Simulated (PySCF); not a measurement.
CH$_{4}$, charge -1, doublet, at the geometry of the source list (a state made from the parent by changing its charge; the spin is typed, not shown lowest) (in this run its highest filled SCF level lies above zero, so its values depend strongly on the basis, on diffuse functions most of all). Base run: DF-PBE0/def2-TZVPD run with PySCF.

PySCF was given this input:
```python
from pyscf import gto, scf, dft
import numpy

mol = gto.Mole()
mol.atom = '''
    C    -0.000000   -0.000000    0.000000
    H    -0.706400   -0.282000   -0.768700
    H     0.115100    1.075200    0.007000
    H    -0.364700   -0.329700    0.963100
    H     0.956000   -0.463500   -0.201400
'''
mol.basis = 'def2-tzvpd'
mol.charge = -1
mol.spin = 1
mol.verbose = 4
mol.build()
print('smallest overlap eigenvalue', numpy.linalg.eigvalsh(mol.intor('int1e_ovlp'))[0])

mf = dft.UKS(mol)
mf.xc = 'pbe0'
mf = mf.density_fit(auxbasis='def2-universal-jkfit')
mf.kernel()
mf.analyze()
```

The base run was repeated with changes; each row names its change, and settings that it needs were set with it.

```
change                               ΔE vs base (mEh)  basis functions  orbitals kept  SCF cycles        outcome
-----------------------------------  ----------------  ---------------  -------------  ----------  -------------
base                                            0.000               73             73           8      converged
remove_linear_dep_ threshold = 1e-4                 -               73              -          50  not converged
remove_linear_dep_ threshold = 1e-6             0.000               73             73           8      converged
remove_linear_dep_ threshold = 1e-5             0.000               73             73           8      converged
cart = on                                     -14.713               79             79           8      converged
remove_linear_dep_ threshold = 1e-3                 -               73              -          50  not converged
remove_linear_dep_ threshold = 1e-2                 -               73              -          50  not converged
remove_linear_dep_ threshold = 1e-8             0.000               73             73           8      converged
```

Open shells are given as the SCF converged; they aren't shown to be the lowest states, and a large step between rows can be another state.
